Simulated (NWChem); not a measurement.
**One shape, several levels: C2H4F− (SMILES C[CH-]F)**

We compute a comparison of 4 runs (HF/STO-3G, HF/3-21G, B3LYP/6-31G*) of C2H4F−. 

The results are computed with NWChem 7.3.0.

### Step 1. The molecule

C2H4F− has 7 atoms, charge -1, and is taken as a singlet. SMILES: `C[CH-]F`. The coordinates come from a GFN2-xTB relaxation.

Bond lengths: C1–C2 1.534 Å, C2–F3 1.512 Å, C1–H4 1.112 Å, C1–H5 1.097 Å, C1–H6 1.097 Å, C2–H7 1.137 Å. Angles: C1–C2–F3 104.2°, C1–C2–H7 105.5°, F3–C2–H7 100.0°, C2–C1–H4 116.8°, C2–C1–H5 108.1°, C2–C1–H6 110.3°, H4–C1–H5 107.2°, H4–C1–H6 106.6°, H5–C1–H6 107.5°.

### Step 2. Energy and gradient at HF/STO-3G (run 1)

File c2h4f.xyz:

```xyz
7
C2H4F gradient
C     -0.493040     0.360290    -0.091850
C      0.969020    -0.047280     0.128740
F      0.898020    -1.118910     1.193240
H     -1.211500    -0.457090    -0.321760
H     -0.527430     1.067250    -0.930470
H     -0.880610     0.878910     0.794150
H      1.245550    -0.683170    -0.772050
```

File c2h4f.nw:

```
start c2h4f
title "C2H4F gradient"
memory total 2200 mb
charge -1

geometry units angstroms noautosym nocenter noautoz
  load format xyz c2h4f.xyz
end

basis spherical bse
  C library STO-3G
  F library STO-3G
  H library STO-3G
end

scf
  thresh 1e-08
  maxiter 80
  noprint "final vectors analysis"
end

task scf gradient
```

The run is started by

```console
nwchem c2h4f.nw > c2h4f.out
```

What it wrote:

```text
[...]
  functions       =    19
[...]
  wavefunction    = RHF
[...]
         Total SCF energy =   -174.898775951528
      One-electron energy =   -388.682154036630
      Two-electron energy =    144.536070250789
 Nuclear repulsion energy =     69.247307834314
        Time for solution =      0.8s
[...]
                         RHF ENERGY GRADIENTS
    atom               coordinates                        gradient
                 x          y          z           x          y          z
   1 C      -0.931711   0.680849  -0.173571    0.019901   0.005991   0.008485
   2 C       1.831182  -0.089346   0.243283   -0.037589   0.049557  -0.046107
   3 F       1.697012  -2.114433   2.254897    0.000558  -0.042310   0.042578
   4 H      -2.289403  -0.863775  -0.608038   -0.001743  -0.011761  -0.001683
   5 H      -0.996698   2.016810  -1.758333    0.006225   0.003349  -0.005034
   6 H      -1.664112   1.660899   1.500726    0.002099   0.001478   0.006570
   7 H       2.353748  -1.291004  -1.458963    0.010549  -0.006304  -0.004810
[...]
```

Wall time 1.6 s (1 thread of Intel Xeon Platinum 8488C (Sapphire Rapids), shared host); peak memory 0.1 GiB.

### Step 3. Energy and forces at HF/3-21G (run 2)

File work.nw:

```
start work
memory 2200 mb
charge -1
geometry units angstrom noautosym nocenter noautoz
  C       -0.493040       0.360290      -0.091850
  C        0.969020      -0.047280       0.128740
  F        0.898020      -1.118910       1.193240
  H       -1.211500      -0.457090      -0.321760
  H       -0.527430       1.067250      -0.930470
  H       -0.880610       0.878910       0.794150
  H        1.245550      -0.683170      -0.772050
end
basis spherical bse
  * library 3-21G
end
scf
  thresh 1e-08
  maxiter 80
end
task scf gradient
```

The run is started by

```console
nwchem work.nw > work.out
```

What it wrote:

```text
[...]
  functions       =    35
[...]
  wavefunction    = RHF
[...]
         Total SCF energy =   -176.404835346648
      One-electron energy =   -387.385420440861
      Two-electron energy =    141.733277259900
 Nuclear repulsion energy =     69.247307834314
        Time for solution =      1.0s
[...]
                         RHF ENERGY GRADIENTS
    atom               coordinates                        gradient
                 x          y          z           x          y          z
   1 C      -0.931711   0.680849  -0.173571    0.012865   0.001910   0.001357
   2 C       1.831182  -0.089346   0.243283   -0.019298   0.008330   0.009073
   3 F       1.697012  -2.114433   2.254897    0.005574  -0.001316  -0.001235
   4 H      -2.289403  -0.863775  -0.608038   -0.003207  -0.004647  -0.002445
   5 H      -0.996698   2.016810  -1.758333    0.000534   0.002328  -0.003655
   6 H      -1.664112   1.660899   1.500726   -0.000554   0.001906   0.003821
   7 H       2.353748  -1.291004  -1.458963    0.004086  -0.008512  -0.006915
[...]
```

It took 1.9 s on 1 thread of Intel Xeon Platinum 8488C (Sapphire Rapids), shared host; peak memory 0.1 GiB.

Run 3 isn't shown in full; the table further down has it.

### Step 4. Energy and gradient at B3LYP/6-31G(d) (Cartesian functions) (run 4)

File nw.nw:

```
start nw
title "C2H4F"
memory 2200 mb
charge -1

geometry units angstroms noautosym nocenter noautoz
 C    -0.493040    0.360290   -0.091850
 C     0.969020   -0.047280    0.128740
 F     0.898020   -1.118910    1.193240
 H    -1.211500   -0.457090   -0.321760
 H    -0.527430    1.067250   -0.930470
 H    -0.880610    0.878910    0.794150
 H     1.245550   -0.683170   -0.772050
end

basis "ao basis" cartesian
 C library 6-31G*
 F library 6-31G*
 H library 6-31G*
end

dft
 xc b3lyp
 grid xfine
 convergence energy 1e-08
 maxiter 100
 mulliken
end

task dft gradient
```

The run is started by

```console
nwchem nw.nw > nw.out
```

What it wrote:

```text
[...]
          Wavefunction type:  closed shell.
          No. of atoms     :     7
          No. of electrons :    26
[...]
          Charge           :    -1
          Spin multiplicity:     1
[...]
          AO basis - number of functions:    53
[...]
              XC Information
              --------------
                         B3LYP Method XC Potential
                     Hartree-Fock (Exact) Exchange  0.200
                        Slater Exchange Functional  0.800 local
                    Becke 1988 Exchange Functional  0.720 non-local
              Lee-Yang-Parr Correlation Functional  0.810
                  VWN I RPA Correlation Functional  0.190 local
[...]
 d= 0,ls=0.0,diis     1   -178.2503550173 -2.47D+02  2.40D-02  9.38D-01     3.9
[...]
 d= 0,ls=0.0,diis    10   -178.3547826687 -1.09D-09  1.27D-06  2.00D-09    19.8
         Total DFT energy =     -178.354782668723
      One electron energy =     -388.715549339067
           Coulomb energy =      164.151517383162
    Exchange-Corr. energy =      -23.038058547131
 Nuclear repulsion energy =       69.247307834314
[...]
      Total Density - Mulliken Population Analysis
     ---------------------------------------------
    Atom       Charge   Shell Charges
 -----------   ------   -------------------------------------------------------
    1 C    6     6.42   1.99  0.69  2.07  0.61  1.02  0.03
    2 C    6     6.15   1.99  0.72  1.78  0.74  0.91  0.00
    3 F    9     9.47   1.99  0.92  3.30  1.03  2.19  0.03
    4 H    1     0.99   0.53  0.46
    5 H    1     0.96   0.53  0.42
    6 H    1     0.94   0.54  0.40
    7 H    1     1.07   0.54  0.53
[...]
  wavefunction    = closed shell
[...]
```

Wall time 24 s (1 thread of Intel Xeon Platinum 8488C (Sapphire Rapids), shared host); peak memory 0.14 GiB.

### Step 5. All runs side by side

| run | level | iteration cap | module | energy (Eh) | largest force (eV/Å) | wall time |
| --- | --- | --- | --- | --- | --- | --- |
| 1 | HF/STO-3G | 80 | scf | -174.898776 | 3.981 | 1.6 s |
| 2 | HF/3-21G | 80 | scf | -176.404835 | 1.177 | 1.9 s |
| 3 | B3LYP/6-31G* (spherical functions) | 100 | dft | -178.351433 | 0.891 | 20 s |
| 4 | B3LYP/6-31G* (Cartesian functions) | 100 | dft | -178.354783 | 0.887 | 24 s |

### Step 6. Outcome

| quantity | value |
| --- | --- |
| run 4: total energy | -178.35478 Eh |
| run 4: HOMO energy | 3.04 eV |
| run 4: LUMO energy | 8.54 eV |
| run 4: HOMO–LUMO gap (to an unbound level, set by the basis) | 5.50 eV |
| run 4: largest force on an atom | 0.887 eV/Å |

What this shows: In run 4 the HOMO lies above zero, so the outermost electron may be held by the basis alone. In run 1 the basis is minimal, so the values are rough. All runs together took 47 s, the longest 24 s.
